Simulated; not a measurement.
A nudged elastic band was laid between two geometries of HS$_{2}$Si (4 atoms, charge -1, multiplicity 1).

All numbers below come from an electronic-structure code, RKS B3LYP-D4/def2-TZVP.

```json
{
 "movable images": "5",
 "climbing image": "yes",
 "spring": "5.0 eV/Å²",
 "optimiser": "quadratic models (default)",
 "start path": "through a guess of the saddle point",
 "force threshold": "0.03 eV/Å",
 "iteration limit": "60",
 "end points": "relaxed"
}
```

First end point:

```xyz
4
Properties=species:S:1:pos:R:3
S -1.823 -0.807 0.050
Si 0.000 0.015 -0.008
S 1.805 -0.563 0.632
H 0.017 1.356 -0.674
```

Last end point:

```xyz
4
Properties=species:S:1:pos:R:3
S -1.239 -0.112 -0.184
Si 1.006 0.346 0.022
S 1.773 -1.271 0.979
H -1.540 1.037 -0.817
```

Problem. What changes between the two ends?

Solution. Bonds broken: Si2–H4. Bonds formed: S1–H4.

Problem. Give the energies along the band, and the barrier.

Solution. It converged. The highest image is number 3 of 0 to 6, 2.31 eV above the first end and 1.43 eV above the last; the last end lies 0.88 eV above the first. A vibrational analysis at the climbing image gives one clearly imaginary mode, 1342i cm⁻¹: a first-order saddle point. The orbitals stay closed-shell, which can raise the energy where a bond breaks towards radicals; this wasn't checked here. Limits of this set-up: an anion without diffuse functions, the dipole of an ion depends on the origin.

| image | path coordinate (Å) | energy (eV) | Si2–H4 (Å) | S1–H4 (Å) |
| --- | --- | --- | --- | --- |
| 0 | 0.00 | 0.00 | 1.50 | 2.93 |
| 1 | 0.40 | 0.40 | 1.49 | 2.55 |
| 2 | 0.80 | 1.50 | 1.52 | 2.15 |
| 3 | 1.20 | 2.31 | 1.63 | 1.73 |
| 4 | 1.59 | 1.56 | 1.94 | 1.40 |
| 5 | 1.98 | 1.03 | 2.37 | 1.34 |
| 6 | 2.38 | 0.88 | 2.77 | 1.35 |

Problem. What is the geometry of the highest image?

Solution. 
```xyz
4
Properties=species:S:1:pos:R:3
S -1.590 -0.377 -0.105
Si 0.454 0.208 -0.041
S 1.922 -0.878 0.819
H -0.786 1.047 -0.673
```

Problem. What are the harmonic wavenumbers there?

Solution. 1342i, 200, 222, 517, 632, 1670 cm⁻¹.

The band took 5 iterations and roughly 80 core-seconds.

The run took 42 s on 2 threads of Arm Neoverse V2 (shared host), peak memory 0.22 GiB.
